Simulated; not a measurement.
Spin states of formaldehyde, started from a rough parent molecule geometry. Each multiplicity (1, 3) was relaxed separately, from its own PBE0/def2-TZVP geometry; that of the singlet:

```xyz
4

C     -0.0048     0.0009     0.0001
O      1.1700    -0.2194    -0.0087
H     -0.7559    -0.8146    -0.0082
H     -0.4094     1.0330     0.0170
```

Charge 0. Energies are electronic, without zero-point terms. Runs at multiplicity 5 are not shown (unconverged, doubtful or too high), so this orders the listed states alone. The multiplicity alone is fixed; the spatial state is the one that the search reached.

What spin state does frozen-core CCSD(T)/def2-TZVP (unrestricted) prefer here?

Singlet < triplet. The singlet lies lowest; the triplet follows 73.3 kcal/mol above it.

```json
[
 {"state": "singlet", "ΔE (kcal/mol)": "0.0", "<S²> of the reference": "0.00", "point group": "C2v", "bonding": "same bonds", "Hessian": "minimum"},
 {"state": "triplet", "ΔE (kcal/mol)": "73.3", "<S²> of the reference": "2.02", "point group": "Cs", "bonding": "same bonds", "Hessian": "minimum"}
]
```

- singlet: Bonds (Å): C1–O2 1.209, C1–H3 1.106, C1–H4 1.106; angles (°): O2–C1–H3 121.8, O2–C1–H4 121.8, H3–C1–H4 116.3.
- triplet: Bonds (Å): C1–O2 1.315, C1–H3 1.098, C1–H4 1.098; angles (°): O2–C1–H3 113.5, O2–C1–H4 113.5, H3–C1–H4 115.4.
